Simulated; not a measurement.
# AlClH5N: two geometries relaxed

Aim: relax the geometries before and after the reaction (ligand exchange), and see whether they are two minima and how far apart in energy. Meant to form: Al1–N5, H8–Cl2; to break: Al1–Cl2, H8–N5. The start is a guess near the saddle point, from which both ends are pulled out.

All numbers below are computed with an electronic-structure code (RKS PBE0-D4/def2-SVP).

### 1 Starting point

Bond lengths: Al1–Cl2 2.580 Å, Al1–H3 1.560 Å, Al1–H4 1.560 Å, Al1–N5 2.220 Å, N5–H6 1.060 Å, N5–H7 1.060 Å. Angles: Cl2–Al1–H3 120.0°, Cl2–Al1–H4 120.0°, Cl2–Al1–N5 71.6°, H3–Al1–H4 120.0°, H3–Al1–N5 97.0°, H4–Al1–N5 101.2°, Al1–N5–H6 120.0°, Al1–N5–H7 120.0°, H6–N5–H7 120.0°.

Coordinates:

```xyz
8

Al    0.0000    0.0000    0.0000
Cl    0.0000    0.0000    2.5800
H     1.3510    0.0000   -0.7800
H    -1.3510    0.0000   -0.7800
N     0.0928   -2.1047    0.7000
H    -0.4256   -2.8627    0.1705
H     0.6555   -2.3517    1.5637
H     0.0645   -1.4634    1.8747
```

### 2 A restrained relaxation towards end A

Springs on the bonds that form and break draw the guess towards this end; the thresholds are loose.

input.yaml reads:

```yaml
crystal:
  periodic: [false, false, false]
  atoms:
    - { symbol: Al, position_ang: [0.0, 0.0, 0.0] }
    - { symbol: Cl, position_ang: [0.0, 0.0, 2.58] }
    - { symbol: H, position_ang: [1.351, 0.0, -0.78] }
    - { symbol: H, position_ang: [-1.351, 0.0, -0.78] }
    - { symbol: "N", position_ang: [0.0928, -2.1047, 0.7] }
    - { symbol: H, position_ang: [-0.4256, -2.8627, 0.1705] }
    - { symbol: H, position_ang: [0.6555, -2.3517, 1.5637] }
    - { symbol: H, position_ang: [0.0645, -1.4634, 1.8747] }
basis:
  gaussian: { orbitals: def2-SVP }
hamiltonian:
  xc: pbe0
  dispersion: d4
relax:
  f_tol: 0.15
  max_steps: 25
  restrain:
    - { distance: [0, 4], at: 3.12, k: 30.0 }
    - { distance: [7, 1], at: 2.57, k: 30.0 }
    - { distance: [0, 1], at: 2.23, k: 30.0 }
    - { distance: [7, 4], at: 1.06, k: 30.0 }
```

On the command line:

```
$ dft run input.yaml --threads 1 --pin off --max-ram 2048MiB --backend cpu --events-out ev --progress --plain --runs-dir out
```

What it wrote (excerpt; [...] marks lines left out):

```text
Warning: RAYON_NUM_THREADS=1 ignored (pool sized by the plan → 1); use --threads N
[...]
Functional definition: PBE0
[...]
780 factors; integrals over basis functions are off by at most 4.2e-4 eV
[...]
mean field -20673.70833472 eV, -759.7447681582 hartree, gradient 3.2e-5 eV, S^2 0.000000; 0 other end points of the search recorded, 0 dependent functions left out
[...]
reference -20673.70836207 eV, -759.7447691633 hartree; 21, 21 occupied and 54, 54 virtual orbitals, 780 factors
relax step   1: F+E_penalty+E_count = -20673.82323042 eV  Δ(F+E_penalty+E_count) = +0.000e0 eV  max|allowed force component| = 3.228e0 eV/Å  E_restraint = 28.52573660 eV  max|allowed force component, restraints' pulls added| = 2.877e1 eV/Å  Δτ_max = 0.0000 Å  (25 SCF iters, accepted)
[...]
relax step   3: F+E_penalty+E_count = -20674.08373098 eV  Δ(F+E_penalty+E_count) = -4.357e-1 eV  max|allowed force component| = 4.492e0 eV/Å  E_restraint = 3.64342536 eV  max|allowed force component, restraints' pulls added| = 8.543e0 eV/Å  Δτ_max = 0.1946 Å  (27 SCF iters, accepted)
[...]
relax step   5: F+E_penalty+E_count = -20675.84818983 eV  Δ(F+E_penalty+E_count) = -8.566e-1 eV  max|allowed force component| = 5.696e0 eV/Å  E_restraint = 0.06820447 eV  max|allowed force component, restraints' pulls added| = 5.658e0 eV/Å  Δτ_max = 0.1942 Å  (27 SCF iters, accepted)
[...]
relax step   9: F+E_penalty+E_count = -20676.62887847 eV  Δ(F+E_penalty+E_count) = -2.958e-2 eV  max|allowed force component| = 1.110e0 eV/Å  E_restraint = 0.02639974 eV  max|allowed force component, restraints' pulls added| = 1.427e-1 eV/Å  Δτ_max = 0.1931 Å  (26 SCF iters, accepted)
  distance Al 0 - N 4 = 3.0950 Å
  distance H 7 - Cl 1 = 2.5776 Å
  distance Al 0 - Cl 1 = 2.2058 Å
  distance H 7 - N 4 = 1.0379 Å
781 factors; integrals over basis functions are off by at most 8.7e-4 eV
mean field -20676.52689117 eV, -759.8483481972 hartree, gradient 2.0e-5 eV, S^2 0.000000; 1 other end points of the search recorded, 0 dependent functions left out
[...]
reference -20676.52692150 eV, -759.8483493116 hartree; 21, 21 occupied and 54, 54 virtual orbitals, 781 factors
Total energy: -20676.62890879 eV, -759.8520972757 hartree
Atom 0 at     0.029496     0.408622    -0.044991 Å, force    -0.031931    -0.670839     1.109849 eV/Å
Atom 1 at    -0.153826     0.555146     2.148262 Å, force     0.060865     0.095274    -0.832380 eV/Å
Atom 2 at     1.478419     0.600126    -0.642096 Å, force    -0.000728    -0.010915     0.006577 eV/Å
Atom 3 at    -1.325895     0.387325    -0.850353 Å, force    -0.019064    -0.004252    -0.018899 eV/Å
Atom 4 at     0.105774    -2.516955     0.961960 Å, force    -0.179437     0.966305     0.268038 eV/Å
Atom 5 at    -0.584605    -3.247652     0.790019 Å, force     0.057105     0.099268     0.029677 eV/Å
Atom 6 at     1.001921    -2.967452     1.144544 Å, force    -0.068353     0.035504    -0.021518 eV/Å
Atom 7 at    -0.164085    -2.001659     1.821555 Å, force     0.181543    -0.510345    -0.541343 eV/Å
Dipole moment:     0.031653    -0.533438    -0.076928 e Å
```

It took 23 s on 1 thread of Arm Neoverse V2, shared host; peak memory 0.16 GiB.

Step by step:

| step | energy from step 1 (eV) | largest force component (eV/Å) |
| --- | --- | --- |
| 1 | 0.0000 | 3.2281 |
| 2 | 0.1752 | 4.6714 |
| 3 | -0.2605 | 4.4923 |
| 4 | -1.1684 | 4.1105 |
| 5 | -2.0250 | 5.6959 |
| 6 | -2.5085 | 2.1916 |
| 7 | -2.7275 | 1.4756 |
| 8 | -2.7761 | 1.0554 |
| 9 | -2.8056 | 1.1098 |

Step 1 is the start. Energies and forces in the table leave out the springs, which the log lists apart; the run stops on the force with the springs' pull added.

After: Bond lengths: Al1–Cl2 2.206 Å, Al1–H3 1.579 Å, Al1–H4 1.577 Å, N5–H6 1.020 Å, N5–H7 1.019 Å, N5–H8 1.038 Å. Angles: Cl2–Al1–H3 116.4°, Cl2–Al1–H4 115.9°, H3–Al1–H4 126.7°, H6–N5–H7 108.0°, H6–N5–H8 108.6°, H7–N5–H8 107.4°.

Pairs that crossed the distance rule for bonds on the way: came closer N5–H8; moved apart Al1–N5.

### 3 End point A

It starts where the restrained run ended.

input.yaml reads:

```yaml
crystal:
  periodic: [false, false, false]
  atoms:
    - { symbol: Al, position_ang: [0.029496, 0.408622, -0.044991] }
    - { symbol: Cl, position_ang: [-0.153826, 0.555146, 2.148262] }
    - { symbol: H, position_ang: [1.478419, 0.600126, -0.642096] }
    - { symbol: H, position_ang: [-1.325895, 0.387325, -0.850353] }
    - { symbol: "N", position_ang: [0.105774, -2.516955, 0.96196] }
    - { symbol: H, position_ang: [-0.584605, -3.247652, 0.790019] }
    - { symbol: H, position_ang: [1.001921, -2.967452, 1.144544] }
    - { symbol: H, position_ang: [-0.164085, -2.001659, 1.821555] }
basis:
  gaussian: { orbitals: def2-SVP }
hamiltonian:
  xc: pbe0
  dispersion: d4
relax:
  f_tol: 0.03
  max_steps: 50
```

On the command line:

```
$ dft run input.yaml --threads 1 --pin off --max-ram 2048MiB --backend cpu --events-out ev --progress --plain --runs-dir out
```

What it wrote (excerpt; [...] marks lines left out):

```text
Warning: RAYON_NUM_THREADS=1 ignored (pool sized by the plan → 1); use --threads N
[...]
[... 1 set-up line as earlier in the session ...]
[...]
777 factors; integrals over basis functions are off by at most 4.2e-4 eV
[...]
mean field -20676.52689786 eV, -759.8483484430 hartree, gradient 6.0e-5 eV, S^2 0.000000; 0 other end points of the search recorded, 0 dependent functions left out
[...]
reference -20676.52692762 eV, -759.8483495368 hartree; 21, 21 occupied and 54, 54 virtual orbitals, 777 factors
relax step   1: F+E_penalty+E_count = -20676.62888515 eV  Δ(F+E_penalty+E_count) = +0.000e0 eV  max|allowed force component| = 1.110e0 eV/Å  Δτ_max = 0.0000 Å  (24 SCF iters, accepted)
[...]
relax step   3: F+E_penalty+E_count = -20677.32982760 eV  Δ(F+E_penalty+E_count) = -4.009e-1 eV  max|allowed force component| = 8.531e-1 eV/Å  Δτ_max = 0.1991 Å  (28 SCF iters, accepted)
[...]
reference -20677.57486202 eV, -759.8868604156 hartree; 21, 21 occupied and 54, 54 virtual orbitals, 777 factors
Total energy: -20677.68922239 eV, -759.8910630815 hartree
Atom 0 at     0.030437    -0.124054     0.231804 Å, force    -0.000414    -0.000099    -0.002351 eV/Å
Atom 1 at    -0.173096     0.745891     2.200267 Å, force     0.000249     0.000704     0.002397 eV/Å
Atom 2 at     1.468912     0.039490    -0.435148 Å, force     0.001618     0.000771    -0.000230 eV/Å
Atom 3 at    -1.299572    -0.118664    -0.647075 Å, force    -0.001097    -0.000104    -0.000215 eV/Å
Atom 4 at     0.086080    -2.078915     0.885518 Å, force     0.000001    -0.003695     0.001122 eV/Å
Atom 5 at    -0.569796    -2.693337     0.401009 Å, force    -0.000585     0.000179    -0.000389 eV/Å
Atom 6 at     1.016274    -2.494476     0.817239 Å, force     0.000079     0.000979     0.000621 eV/Å
Atom 7 at    -0.172040    -2.058434     1.875285 Å, force     0.000150     0.001265    -0.000954 eV/Å
Dipole moment:     0.069635    -1.259281     0.039334 e Å
```

Wall time 24 s (1 thread of Arm Neoverse V2, shared host); peak memory 0.15 GiB.

Relaxation path:

| step | energy from step 1 (eV) | largest force component (eV/Å) |
| --- | --- | --- |
| 1 | 0.0000 | 1.1099 |
| 2 | -0.3001 | 0.7453 |
| 3 | -0.7009 | 0.8531 |
| 4 | -0.9707 | 0.6911 |
| 5 | -0.9839 | 1.4841 |
| 6 | -1.0554 | 0.2258 |
| 7 | -1.0582 | 0.1342 |
| 8x | -1.0577 | 0.1370 |
| 9 | -1.0602 | 0.0308 |
| 10 | -1.0603 | 0.0037 |

Step 1 is the start. 1 step was tried and not accepted (marked x).

After: Bond lengths: Al1–Cl2 2.162 Å, Al1–H3 1.594 Å, Al1–H4 1.594 Å, Al1–N5 2.062 Å, N5–H6 1.021 Å, N5–H7 1.021 Å, N5–H8 1.023 Å. Angles: Cl2–Al1–H3 115.1°, Cl2–Al1–H4 115.0°, Cl2–Al1–N5 95.5°, H3–Al1–H4 121.5°, H3–Al1–N5 101.9°, H4–Al1–N5 101.6°, Al1–N5–H6 113.7°, Al1–N5–H7 112.9°, Al1–N5–H8 106.3°, H6–N5–H7 108.0°, H6–N5–H8 108.0°, H7–N5–H8 107.6°.

Pairs that crossed the distance rule for bonds on the way: came closer Al1–N5.

(Continued in part 2 of 2.)
